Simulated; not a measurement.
System: sum formula H10Si4O (charge 0, singlet). 
Coordinates optimised at B3LYP-D3(BJ)/def2-TZVP:
```xyz
15

O     -0.2888    -0.1770     2.0109
Si    -0.0599    -0.0316     0.3602
Si     2.2573    -0.0171     0.0097
Si    -0.9936     1.9605    -0.4772
Si    -1.0209    -1.8310    -0.8148
H     -1.1926    -0.1995     2.3369
H      2.8793    -1.2764     0.4850
H      2.8966     1.1295     0.6992
H      2.4967     0.1112    -1.4498
H     -2.4470     2.0198    -0.1721
H     -0.3460     3.1569     0.1152
H     -0.8227     2.0047    -1.9509
H     -0.8487    -1.6165    -2.2734
H     -0.3911    -3.1223    -0.4440
H     -2.4753    -1.9226    -0.5232
```


Wanted: enthalpy of formation at 298 K (from the atomisation energy, B3LYP-D3(BJ)/def2-TZVP harmonic zero-point and thermal terms from the program, and the atoms' enthalpies of formation in the G2/97 table, which holds older values for B and Si; no spin-orbit terms, and no core term in the frozen-core levels), in kJ/mol. Cores are frozen in the correlated levels unless marked. Open shells are spin-unrestricted. No spin-orbit coupling. Non-relativistic. The coupled-cluster limit lacks core correlation, which all-electron functionals hold. CBS marks a two-point X^-3 extrapolation of the correlation energy; Hartree-Fock from the larger set.

```
level                      program  enthalpy of formation at 298 K (kJ/mol)
------------------  --------------  ---------------------------------------
BLYP-D4/def2-TZVPD  unnamed + dftd4                                   -113.9
```

### Question
Predict the CCSD(T)/CBS(cc-pV(T+d)Z,cc-pV(Q+d)Z) result.

### Answer
-192.6 kJ/mol
